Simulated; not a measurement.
Ideal-gas functions of AlClH₄Si, SMILES `[SiH3][AlH][Cl]` at 500 K and 1 bar, from a frequency run at PBE0-D4/def2-TZVP.

Molar mass 94.55 g/mol, point group Cs (symmetry number 1), electronic degeneracy 1, moments of inertia 39.026, 258.221, 291.404 u Å². Harmonic wavenumbers (cm⁻¹, unscaled): 22, 108, 328, 372, 455, 496, 530, 646, 857, 933, 937, 1942, 2203, 2213, 2216.

Use S(trans) = R[1.5 ln M + 2.5 ln T − 1.1517]; rotational temperatures θ = 24.2544 K / I; S(rot) = R[ln(√π/σ · √(T³/θAθBθC)) + 1.5]; for each mode x = 1.438777 ν̃/T, S = R[x/(eˣ − 1) − ln(1 − e⁻ˣ)] and H = RT x/(eˣ − 1); 1 cm⁻¹ = 0.0119627 kJ/mol; R = 8.31446 J/(mol·K).

**Question.** By hand: the entropy, in J/(mol·K).

**Answer.** Translation 176.3. Rotation: θ = 0.6215, 0.0939, 0.0832 K, giving 116.9. Vibration, mode by mode: 31.26, 18.06, 9.10, 8.13, 6.64, 6.03, 5.57, 4.26, 2.64, 2.22, 2.20, 0.21, 0.11, 0.11, 0.10, in all 96.6. Electronic 0.0. Sum 389.8 J/(mol·K).

**Question.** By hand: H − E and G − E in kJ/mol, counted from the electronic energy.

**Answer.** Zero-point energy ½ × 14258 × 0.0119627 = 85.3; thermal vibration 22.3; translation, rotation and pV give 4 RT = 16.6. H − E = 124.2 kJ/mol, and G − E = 124.2 − 500 × 389.8/1000 = -70.7 kJ/mol.

Vibration gives 25 % of the entropy, 49.3 J/(mol·K) of it from the modes under 150 cm⁻¹: soft modes count most, and the harmonic formula is weakest for them.

Wall times of runs on this molecule (7 atoms): PBE0-D4/def2-TZVP relaxation, 20 s; PBE0-D4/def2-TZVP vibrational analysis, 1.9 min. They ran on 2 threads (processor not recorded). The program was a development build.
